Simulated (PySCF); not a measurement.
# LiAl⁻ at other levels of theory, part 2 of 4

PySCF 2.14.0; each run moves one setting of the base script, with the edits that it forces.

**3. CASSCF (ROHF)**

Variant 1 changes step after the SCF: none → casscf; SCF type: UHF → ROHF; active space: none → 3 electrons in 4 orbitals.

File input.py:

```python
from pyscf import gto, scf, mcscf

mol = gto.M(
    atom='Li 0 0 0; Al 0 0 2.58',
    basis='6-311++g**',
    charge=-1,
    spin=1,
    verbose=4,
)
mf = scf.ROHF(mol)
mf = mf.density_fit(auxbasis='def2-universal-jkfit')
mf.kernel()
mc = mcscf.CASSCF(mf, 4, 3)
mc.kernel()
mc.analyze()
mf.dip_moment()
print('orbital energies (hartree):', mf.mo_energy[..., max(0, mol.nelec[1]-3):mol.nelec[0]+3].round(4))
```

Launch:

```sh
$ OMP_NUM_THREADS=1 python input.py
```

Standard output:

```text
PySCF version 2.14.0

[INPUT] verbose = 4
[INPUT] num. atoms = 2
[INPUT] num. electrons = 17
[INPUT] charge = -1
[INPUT] spin (= nelec alpha-beta = 2S) = 1
[INPUT] symmetry False subgroup None
[INPUT] Mole.unit = angstrom
[INPUT] Symbol           X                Y                Z      unit          X                Y                Z       unit  Magmom
[INPUT]  1 Li     0.000000000000   0.000000000000   0.000000000000 AA    0.000000000000   0.000000000000   0.000000000000 Bohr   0.0
[INPUT]  2 Al     0.000000000000   0.000000000000   2.580000000000 AA    0.000000000000   0.000000000000   4.875493401378 Bohr   0.0

nuclear repulsion = 7.99919039762791
number of shells = 24
number of NR pGTOs = 84
number of NR cGTOs = 52
basis = 6-311++g**
ecp = {}

******** <class 'pyscf.df.df_jk.DFROHF'> ********
method = DFROHF
initial guess = minao
damping factor = 0
level_shift factor = 0
DIIS = <class 'pyscf.scf.diis.CDIIS'>
diis_start_cycle = 1
diis_space = 8
diis_damp = 0
SCF conv_tol = 1e-09
SCF conv_tol_grad = None
SCF max_cycles = 50
direct_scf = False
num. doubly occ = 8  num. singly occ = 1
Set gradient conv threshold to 3.16228e-05
******** <class 'pyscf.df.df.DF'> ********
auxbasis = def2-universal-jkfit
init E= -249.227367864978

WARN: HOMO -0.0174173523353434 >= LUMO -0.0174173523353465

cycle= 1 E= -249.29475542345  delta_E= -0.0674  |g|= 0.0822  |ddm|= 0.775
  HOMO = 0.0700570118836622  LUMO = 0.087024358416384  gap/eV = 0.46171
cycle= 2 E= -249.302832583879  delta_E= -0.00808  |g|= 0.0406  |ddm|= 0.423
  HOMO = 0.0811334412625629  LUMO = 0.0846895112884783  gap/eV = 0.09677
cycle= 3 E= -249.301831799142  delta_E= 0.001  |g|= 0.0221  |ddm|= 0.632
  HOMO = 0.0650675217469821  LUMO = 0.0821089446463755  gap/eV = 0.46372
cycle= 4 E= -249.304291374067  delta_E= -0.00246  |g|= 0.017  |ddm|= 0.625
  HOMO = 0.0722927513380458  LUMO = 0.0824638975228266  gap/eV = 0.27677
cycle= 5 E= -249.304962122543  delta_E= -0.000671  |g|= 0.00445  |ddm|= 0.366
  HOMO = 0.0747984173609183  LUMO = 0.0829198673260922  gap/eV = 0.22100
cycle= 6 E= -249.30398986226  delta_E= 0.000972  |g|= 0.0103  |ddm|= 0.426
  HOMO = 0.0742382124715202  LUMO = 0.0829429158736488  gap/eV = 0.23687
cycle= 7 E= -249.3051975491  delta_E= -0.00121  |g|= 0.00272  |ddm|= 0.375
  HOMO = 0.075623944728323  LUMO = 0.0833393302992042  gap/eV = 0.20995
cycle= 8 E= -249.305223875327  delta_E= -2.63e-05  |g|= 0.00169  |ddm|= 0.0595
  HOMO = 0.0747027518032897  LUMO = 0.0834330646961661  gap/eV = 0.23756
cycle= 9 E= -249.305268789803  delta_E= -4.49e-05  |g|= 0.00127  |ddm|= 0.0619
  HOMO = 0.0752068304354135  LUMO = 0.0835569644151952  gap/eV = 0.22722
cycle= 10 E= -249.30527606234  delta_E= -7.27e-06  |g|= 0.000393  |ddm|= 0.0324
  HOMO = 0.0752611604408734  LUMO = 0.0836011998744376  gap/eV = 0.22694
cycle= 11 E= -249.305278725202  delta_E= -2.66e-06  |g|= 0.000133  |ddm|= 0.00913
  HOMO = 0.0752941282881922  LUMO = 0.0836275653617578  gap/eV = 0.22676
cycle= 12 E= -249.305278869209  delta_E= -1.44e-07  |g|= 5.98e-05  |ddm|= 0.00258
  HOMO = 0.0753287457083628  LUMO = 0.0836434617644471  gap/eV = 0.22625
cycle= 13 E= -249.30527892593  delta_E= -5.67e-08  |g|= 1.33e-05  |ddm|= 0.00159
  HOMO = 0.0753275914103453  LUMO = 0.0836428412389942  gap/eV = 0.22627
cycle= 14 E= -249.305278926935  delta_E= -1.01e-09  |g|= 6.99e-06  |ddm|= 0.000495
  HOMO = 0.0753258080121989  LUMO = 0.0836422650149729  gap/eV = 0.22630
cycle= 15 E= -249.305278922059  delta_E= 4.88e-09  |g|= 1.86e-05  |ddm|= 0.000681
  HOMO = 0.075325015276772  LUMO = 0.0836420562992286  gap/eV = 0.22632
cycle= 16 E= -249.30527892748  delta_E= -5.42e-09  |g|= 2.43e-06  |ddm|= 0.000552
  HOMO = 0.0753244743227265  LUMO = 0.0836420772397554  gap/eV = 0.22633
cycle= 17 E= -249.305278927459  delta_E= 2.06e-11  |g|= 2.55e-06  |ddm|= 0.000135
  HOMO = 0.075324065260962  LUMO = 0.0836420572303155  gap/eV = 0.22634
Extra cycle  E= -249.305278924818  delta_E= 2.64e-09  |g|= 1.4e-05  |ddm|= 0.000667
converged SCF energy = -249.305278924818

******** <class 'pyscf.mcscf.df.DFCASSCF'> ********
CAS (2e+1e, 4o), ncore = 7, nvir = 41
max_cycle_macro = 50
max_cycle_micro = 4
conv_tol = 1e-07
conv_tol_grad = None
orbital rotation max_stepsize = 0.02
orbital rotation threshold for CI restart = 0.01
augmented hessian ah_max_cycle = 30
augmented hessian ah_conv_tol = 1e-12
augmented hessian ah_linear dependence = 1e-14
augmented hessian ah_level shift = 1e-08
augmented hessian ah_start_tol = 2.5
augmented hessian ah_start_cycle = 3
augmented hessian ah_grad_trust_region = 3
kf_trust_region = 3
kf_interval = 4
ci_response_space = 4
ci_grad_trust_region = 3
with_dep4 0
natorb = False
canonicalization = True
sorting_mo_energy = False
ao2mo_level = 2
internal_rotation = False
******** <class 'pyscf.fci.direct_spin1.FCISolver'> ********
max. cycles = 50
conv_tol = 1e-08
davidson only = False
linear dependence = 1e-12
level shift = 0.001
max iter space = 12
nroots = 1
pspace_size = 400
spin = None
DFCASCI/DFCASSCF: density fitting for JK matrix and 2e integral transformation
CASCI E = -249.306151938041  S^2 = 0.7500000
Set conv_tol_grad to 0.000316228
macro iter   1 ( 21 JK    4 micro), CASSCF E = -249.314386621134  dE = -8.23468309e-03  S^2 = 0.7500000
               |grad[o]|=0.00733  |grad[c]|=0.00818  |ddm|=0.247  |maxRot[o]|=0.311
macro iter   2 ( 21 JK    4 micro), CASSCF E = -249.327966627888  dE = -1.35800068e-02  S^2 = 0.7500000
               |grad[o]|=0.0322  |grad[c]|=0.0116  |ddm|=0.248  |maxRot[o]|=0.312
macro iter   3 ( 21 JK    4 micro), CASSCF E = -249.334151632074  dE = -6.18500419e-03  S^2 = 0.7500000
               |grad[o]|=0.0253  |grad[c]|=0.00592  |ddm|=0.105  |maxRot[o]|=0.303
macro iter   4 ( 21 JK    4 micro), CASSCF E = -249.334558284007  dE = -4.06651933e-04  S^2 = 0.7500000
               |grad[o]|=0.00339  |grad[c]|=0.00241  |ddm|=0.0188  |maxRot[o]|=0.201
macro iter   5 ( 21 JK    4 micro), CASSCF E = -249.335768745010  dE = -1.21046100e-03  S^2 = 0.7500000
               |grad[o]|=0.00297  |grad[c]|=0.00252  |ddm|=0.0361  |maxRot[o]|=0.303
macro iter   6 ( 21 JK    4 micro), CASSCF E = -249.336504805809  dE = -7.36060800e-04  S^2 = 0.7500000
               |grad[o]|=0.00345  |grad[c]|=0.000872  |ddm|=0.0291  |maxRot[o]|=0.309
macro iter   7 ( 16 JK    4 micro), CASSCF E = -249.336700544524  dE = -1.95738714e-04  S^2 = 0.7500000
               |grad[o]|=0.00253  |grad[c]|=0.000501  |ddm|=0.0277  |maxRot[o]|=0.177
macro iter   8 (  9 JK    3 micro), CASSCF E = -249.336702476462  dE = -1.93193816e-06  S^2 = 0.7500002
               |grad[o]|=0.000247  |grad[c]|=2.42e-05  |ddm|=0.00225  |maxRot[o]|=0.0302
macro iter   9 (  1 JK    1 micro), CASSCF E = -249.336702477200  dE = -7.38310746e-10  S^2 = 0.7500001
               |grad[o]|=2.05e-05  |grad[c]|=7.32e-06  |ddm|=0.000112  |maxRot[o]|=    0
1-step CASSCF converged in   9 macro (152 JK  32 micro) steps
CASSCF canonicalization
Density matrix diagonal elements [1.57307886 0.98827087 0.41578234 0.02286793]
CASSCF energy = -249.336702477200
CASCI E = -249.336702477200  E(CI) = -0.646955808415072  S^2 = 0.7500001
Natural occ [1.58126171 0.99021781 0.40759947 0.02092101]
Natural orbital (expansion on meta-Lowdin AOs) in CAS space
               #1        #2        #3        #4
0 Li 1s         -0.00770   0.00000  -0.00375  -0.00000
0 Li 2s         -0.66322   0.00000  -0.49969  -0.00000
0 Li 3s         -0.06266  -0.00000  -0.09688   0.00000
0 Li 4s          0.05808   0.00000   0.11040  -0.00000
0 Li 5s          0.07881   0.00000   0.11578  -0.00000
0 Li 2px        -0.00000   0.08126   0.00000  -0.44034
0 Li 2py        -0.00000   0.15008   0.00000  -0.81463
0 Li 2pz        -0.13831  -0.00000  -0.31653   0.00000
0 Li 3px        -0.00000   0.01501   0.00000  -0.01037
0 Li 3py        -0.00000   0.02770   0.00000  -0.01908
0 Li 3pz        -0.13057   0.00000  -0.06647   0.00000
0 Li 4px        -0.00000   0.00434  -0.00000   0.02406
0 Li 4py        -0.00000   0.00800   0.00000   0.04462
0 Li 4pz        -0.09609  -0.00000  -0.07865   0.00000
0 Li 5px        -0.00000   0.02276   0.00000   0.01686
0 Li 5py        -0.00000   0.04202   0.00000   0.03121
0 Li 5pz        -0.06122  -0.00000  -0.10018   0.00000
0 Li 3dxy        0.00031  -0.00000  -0.00433   0.00000
0 Li 3dyz        0.00000   0.01284   0.00000   0.01734
0 Li 3dz^2       0.04013   0.00000   0.09734  -0.00000
0 Li 3dxz        0.00000   0.00696   0.00000   0.00937
0 Li 3dx2-y2    -0.00021   0.00000   0.00282  -0.00000
1 Al 1s          0.00069   0.00000  -0.00035   0.00000
1 Al 2s          0.00384   0.00000  -0.00260   0.00000
1 Al 3s          0.27398   0.00000   0.07394   0.00000
1 Al 4s          0.09883  -0.00000   0.10439   0.00000
1 Al 5s          0.02043  -0.00000   0.00517   0.00000
1 Al 6s          0.00484  -0.00000  -0.03415   0.00000
1 Al 7s          0.00287   0.00000   0.03545  -0.00000
1 Al 2px        -0.00000  -0.00059   0.00000  -0.00014
1 Al 2py        -0.00000  -0.00108   0.00000  -0.00025
1 Al 2pz         0.00132  -0.00000  -0.00097  -0.00000
1 Al 3px        -0.00000  -0.45495   0.00000  -0.10623
1 Al 3py        -0.00000  -0.83973   0.00000  -0.19483
1 Al 3pz         0.62893  -0.00000  -0.73229  -0.00000
1 Al 4px        -0.00000  -0.08670   0.00000   0.06006
1 Al 4py        -0.00000  -0.16004   0.00000   0.11119
1 Al 4pz         0.04981  -0.00000  -0.10243  -0.00000
1 Al 5px        -0.00000  -0.05059   0.00000   0.04385
1 Al 5py        -0.00000  -0.09338   0.00000   0.08114
1 Al 5pz         0.02821  -0.00000  -0.03968  -0.00000
1 Al 6px         0.00000   0.03134   0.00000  -0.04916
1 Al 6py        -0.00000   0.05785   0.00000  -0.09093
1 Al 6pz        -0.04320   0.00000  -0.04611   0.00000
1 Al 7px        -0.00000   0.03691   0.00000  -0.07772
1 Al 7py        -0.00000   0.06813   0.00000  -0.14376
1 Al 7pz        -0.09895   0.00000  -0.11262   0.00000
1 Al 3dxy        0.00014   0.00000   0.00595  -0.00000
1 Al 3dyz        0.00000  -0.01825  -0.00000   0.14364
1 Al 3dz^2       0.00095  -0.00000  -0.05468   0.00000
1 Al 3dxz        0.00000  -0.00988  -0.00000   0.07772
1 Al 3dx2-y2    -0.00009  -0.00000  -0.00388   0.00000
<mo_coeff-mcscf|mo_coeff-hf>  1      1        1.00000000
<mo_coeff-mcscf|mo_coeff-hf>  2      2        0.99999649
<mo_coeff-mcscf|mo_coeff-hf>  3      3        0.99947204
<mo_coeff-mcscf|mo_coeff-hf>  4      4        0.99999626
<mo_coeff-mcscf|mo_coeff-hf>  5      5        0.99947206
<mo_coeff-mcscf|mo_coeff-hf>  6      6        0.99999777
<mo_coeff-mcscf|mo_coeff-hf>  7      7        0.99895989
<mo_coeff-mcscf|mo_coeff-hf>  8      8        0.99525538
<mo_coeff-mcscf|mo_coeff-hf>  9      9        0.99359473
<mo_coeff-mcscf|mo_coeff-hf>  10     14       0.76839042
<mo_coeff-mcscf|mo_coeff-hf>  11     17       0.67267619
<mo_coeff-mcscf|mo_coeff-hf>  11     25      -0.57899628
<mo_coeff-mcscf|mo_coeff-hf>  12     11       0.99902189
<mo_coeff-mcscf|mo_coeff-hf>  13     10       0.63548796
<mo_coeff-mcscf|mo_coeff-hf>  13     13       0.77031151
<mo_coeff-mcscf|mo_coeff-hf>  14     12       0.97113478
<mo_coeff-mcscf|mo_coeff-hf>  15     10      -0.65434506
<mo_coeff-mcscf|mo_coeff-hf>  15     13       0.57101038
<mo_coeff-mcscf|mo_coeff-hf>  15     14       0.48708237
<mo_coeff-mcscf|mo_coeff-hf>  16     15       0.98862991
<mo_coeff-mcscf|mo_coeff-hf>  17     16       0.98820198
<mo_coeff-mcscf|mo_coeff-hf>  18     18       0.92033305
<mo_coeff-mcscf|mo_coeff-hf>  19     19       0.85241356
<mo_coeff-mcscf|mo_coeff-hf>  20     17       0.52525038
<mo_coeff-mcscf|mo_coeff-hf>  20     20       0.83806359
<mo_coeff-mcscf|mo_coeff-hf>  21     21       0.99886089
<mo_coeff-mcscf|mo_coeff-hf>  22     17       0.45389203
<mo_coeff-mcscf|mo_coeff-hf>  22     20      -0.41044798
<mo_coeff-mcscf|mo_coeff-hf>  22     25       0.78481543
<mo_coeff-mcscf|mo_coeff-hf>  23     22       0.99783925
<mo_coeff-mcscf|mo_coeff-hf>  24     23       0.96938681
<mo_coeff-mcscf|mo_coeff-hf>  25     24       0.99905090
<mo_coeff-mcscf|mo_coeff-hf>  26     26       0.99664589
<mo_coeff-mcscf|mo_coeff-hf>  27     29       0.98238857
<mo_coeff-mcscf|mo_coeff-hf>  28     27       0.99942980
<mo_coeff-mcscf|mo_coeff-hf>  29     28       0.99232358
<mo_coeff-mcscf|mo_coeff-hf>  30     30       0.99974753
<mo_coeff-mcscf|mo_coeff-hf>  31     31       0.99902411
<mo_coeff-mcscf|mo_coeff-hf>  32     32       0.99552443
<mo_coeff-mcscf|mo_coeff-hf>  33     33       0.99727750
<mo_coeff-mcscf|mo_coeff-hf>  34     34       0.99786591
<mo_coeff-mcscf|mo_coeff-hf>  35     35       0.99792173
<mo_coeff-mcscf|mo_coeff-hf>  36     36       0.99913900
<mo_coeff-mcscf|mo_coeff-hf>  37     37       0.99890332
<mo_coeff-mcscf|mo_coeff-hf>  38     38       0.87280617
<mo_coeff-mcscf|mo_coeff-hf>  38     40      -0.48431809
<mo_coeff-mcscf|mo_coeff-hf>  39     39       0.99788438
<mo_coeff-mcscf|mo_coeff-hf>  40     38       0.48518630
<mo_coeff-mcscf|mo_coeff-hf>  40     40       0.87257803
<mo_coeff-mcscf|mo_coeff-hf>  41     41       0.99930202
<mo_coeff-mcscf|mo_coeff-hf>  42     42       0.99848868
<mo_coeff-mcscf|mo_coeff-hf>  43     43       0.99941720
<mo_coeff-mcscf|mo_coeff-hf>  44     44       0.99910108
<mo_coeff-mcscf|mo_coeff-hf>  45     45       0.99695075
<mo_coeff-mcscf|mo_coeff-hf>  46     46       0.99698256
<mo_coeff-mcscf|mo_coeff-hf>  47     47       0.99999958
<mo_coeff-mcscf|mo_coeff-hf>  48     48       0.99999917
<mo_coeff-mcscf|mo_coeff-hf>  49     49       0.99947291
<mo_coeff-mcscf|mo_coeff-hf>  50     50       0.99947286
<mo_coeff-mcscf|mo_coeff-hf>  51     51       0.99999951
<mo_coeff-mcscf|mo_coeff-hf>  52     52       1.00000000
** Largest CI components **
  [alpha occ-orbitals] [beta occ-orbitals]            CI coefficient
  [0 1]                [0]                            -0.853069627666
  [0 1]                [2]                            -0.225269981223
  [0 2]                [1]                            -0.222701463376
  [1 2]                [2]                            -0.393090266847
 ** Mulliken pop on meta-lowdin orthogonal AOs  **
 ** Mulliken pop  **
pop of  0 Li 1s           1.99991
pop of  0 Li 2s           1.00435
pop of  0 Li 3s           0.01005
pop of  0 Li 4s           0.01031
pop of  0 Li 5s           0.01549
pop of  0 Li 2px          0.01060
pop of  0 Li 2py          0.03619
pop of  0 Li 2pz          0.07714
pop of  0 Li 3px          0.00023
pop of  0 Li 3py          0.00077
pop of  0 Li 3pz          0.02973
pop of  0 Li 4px          0.00003
pop of  0 Li 4py          0.00011
pop of  0 Li 4pz          0.01713
pop of  0 Li 5px          0.00052
pop of  0 Li 5py          0.00177
pop of  0 Li 5pz          0.01164
pop of  0 Li 3dxy         0.00001
pop of  0 Li 3dyz         0.00017
pop of  0 Li 3dz^2        0.00641
pop of  0 Li 3dxz         0.00005
pop of  0 Li 3dx2-y2      0.00000
pop of  1 Al 1s           1.99997
pop of  1 Al 2s           1.99994
pop of  1 Al 3s           1.88012
pop of  1 Al 4s           0.02455
pop of  1 Al 5s           0.00071
pop of  1 Al 6s           0.00056
pop of  1 Al 7s           0.00066
pop of  1 Al 2px          1.99998
pop of  1 Al 2py          1.99999
pop of  1 Al 2pz          2.00000
pop of  1 Al 3px          0.20520
pop of  1 Al 3py          0.69905
pop of  1 Al 3pz          0.86093
pop of  1 Al 4px          0.00753
pop of  1 Al 4py          0.02562
pop of  1 Al 4pz          0.00884
pop of  1 Al 5px          0.00258
pop of  1 Al 5py          0.00877
pop of  1 Al 5pz          0.00246
pop of  1 Al 6px          0.00102
pop of  1 Al 6py          0.00349
pop of  1 Al 6pz          0.00451
pop of  1 Al 7px          0.00148
pop of  1 Al 7py          0.00503
pop of  1 Al 7pz          0.02104
pop of  1 Al 3dxy         0.00001
pop of  1 Al 3dyz         0.00076
pop of  1 Al 3dz^2        0.00239
pop of  1 Al 3dxz         0.00022
pop of  1 Al 3dx2-y2      0.00001
 ** Mulliken atomic charges  **
charge of    0Li =     -0.23258
charge of    1Al =     -0.76742
Mulliken spin population analysis on meta-Lowdin AOs:
 ** Mulliken pop on meta-lowdin orthogonal AOs  **
 ** Mulliken pop  **
pop of  0 Li 1s          -0.00001
pop of  0 Li 2s          -0.14978
pop of  0 Li 3s          -0.00277
pop of  0 Li 4s          -0.00288
pop of  0 Li 5s          -0.00418
pop of  0 Li 2px          0.00836
pop of  0 Li 2py          0.02854
pop of  0 Li 2pz         -0.01913
pop of  0 Li 3px          0.00021
pop of  0 Li 3py          0.00070
pop of  0 Li 3pz         -0.00369
pop of  0 Li 4px          0.00002
pop of  0 Li 4py          0.00006
pop of  0 Li 4pz         -0.00344
pop of  0 Li 5px          0.00045
pop of  0 Li 5py          0.00154
pop of  0 Li 5pz         -0.00279
pop of  0 Li 3dxy         0.00000
pop of  0 Li 3dyz         0.00014
pop of  0 Li 3dz^2       -0.00169
pop of  0 Li 3dxz         0.00004
pop of  0 Li 3dx2-y2      0.00000
pop of  1 Al 1s           0.00000
pop of  1 Al 2s           0.00001
pop of  1 Al 3s          -0.00680
pop of  1 Al 4s          -0.00475
pop of  1 Al 5s          -0.00003
pop of  1 Al 6s           0.00014
pop of  1 Al 7s          -0.00000
pop of  1 Al 2px          0.00000
pop of  1 Al 2py          0.00000
pop of  1 Al 2pz          0.00000
pop of  1 Al 3px          0.18315
pop of  1 Al 3py          0.62403
pop of  1 Al 3pz          0.30462
pop of  1 Al 4px          0.00690
pop of  1 Al 4py          0.02351
pop of  1 Al 4pz          0.00346
pop of  1 Al 5px          0.00237
pop of  1 Al 5py          0.00807
pop of  1 Al 5pz          0.00074
pop of  1 Al 6px          0.00094
pop of  1 Al 6py          0.00321
pop of  1 Al 6pz         -0.00092
pop of  1 Al 7px          0.00135
pop of  1 Al 7py          0.00460
pop of  1 Al 7pz         -0.00514
pop of  1 Al 3dxy         0.00000
pop of  1 Al 3dyz         0.00052
pop of  1 Al 3dz^2        0.00016
pop of  1 Al 3dxz         0.00015
pop of  1 Al 3dx2-y2      0.00000
 ** Mulliken atomic charges  **
charge of    0Li =      3.15030
charge of    1Al =     11.84970
spop of 0 Li 1s        -0.00001
spop of 0 Li 2s        -0.14978
spop of 0 Li 3s        -0.00277
spop of 0 Li 4s        -0.00288
spop of 0 Li 5s        -0.00418
spop of 0 Li 2px        0.00836
spop of 0 Li 2py        0.02854
spop of 0 Li 2pz       -0.01913
spop of 0 Li 3px        0.00021
spop of 0 Li 3py        0.00070
spop of 0 Li 3pz       -0.00369
spop of 0 Li 4px        0.00002
spop of 0 Li 4py        0.00006
spop of 0 Li 4pz       -0.00344
spop of 0 Li 5px        0.00045
spop of 0 Li 5py        0.00154
spop of 0 Li 5pz       -0.00279
spop of 0 Li 3dxy       0.00000
spop of 0 Li 3dyz       0.00014
spop of 0 Li 3dz^2     -0.00169
spop of 0 Li 3dxz       0.00004
spop of 0 Li 3dx2-y2    0.00000
spop of 1 Al 1s         0.00000
spop of 1 Al 2s         0.00001
spop of 1 Al 3s        -0.00680
spop of 1 Al 4s        -0.00475
spop of 1 Al 5s        -0.00003
spop of 1 Al 6s         0.00014
spop of 1 Al 7s        -0.00000
spop of 1 Al 2px        0.00000
spop of 1 Al 2py        0.00000
spop of 1 Al 2pz        0.00000
spop of 1 Al 3px        0.18315
spop of 1 Al 3py        0.62403
spop of 1 Al 3pz        0.30462
spop of 1 Al 4px        0.00690
spop of 1 Al 4py        0.02351
spop of 1 Al 4pz        0.00346
spop of 1 Al 5px        0.00237
spop of 1 Al 5py        0.00807
spop of 1 Al 5pz        0.00074
spop of 1 Al 6px        0.00094
spop of 1 Al 6py        0.00321
spop of 1 Al 6pz       -0.00092
spop of 1 Al 7px        0.00135
spop of 1 Al 7py        0.00460
spop of 1 Al 7pz       -0.00514
spop of 1 Al 3dxy       0.00000
spop of 1 Al 3dyz       0.00052
spop of 1 Al 3dz^2      0.00016
spop of 1 Al 3dxz       0.00015
spop of 1 Al 3dx2-y2    0.00000
Mulliken atomic spins:
spin of  0Li =     -0.15030
spin of  1Al =      1.15030

WARN: System has nonzero charge -1; the dipole moment is origin-dependent.
Location of origin: [0. 0. 0.]

Dipole moment(X, Y, Z, Debye): -0.00012, -0.00021, -7.07384
orbital energies (hartree): [-2.296  -0.2441 -0.0218  0.0753  0.0836  0.0843  0.0891]
```

It took 6.4 s on 1 thread of Arm Neoverse V1, shared host; peak memory 0.13 GiB.

This run: E(SCF) = -249.305279 Eh (+0.0459 eV from the base), E(CAS) − E(SCF) = -0.03142 Eh.

Natural occupations of the active orbitals: 1.58, 0.99, 0.41, 0.02. 2 lie more than 0.1 from a whole number, so several configurations matter.

[end of part 2 of 4]
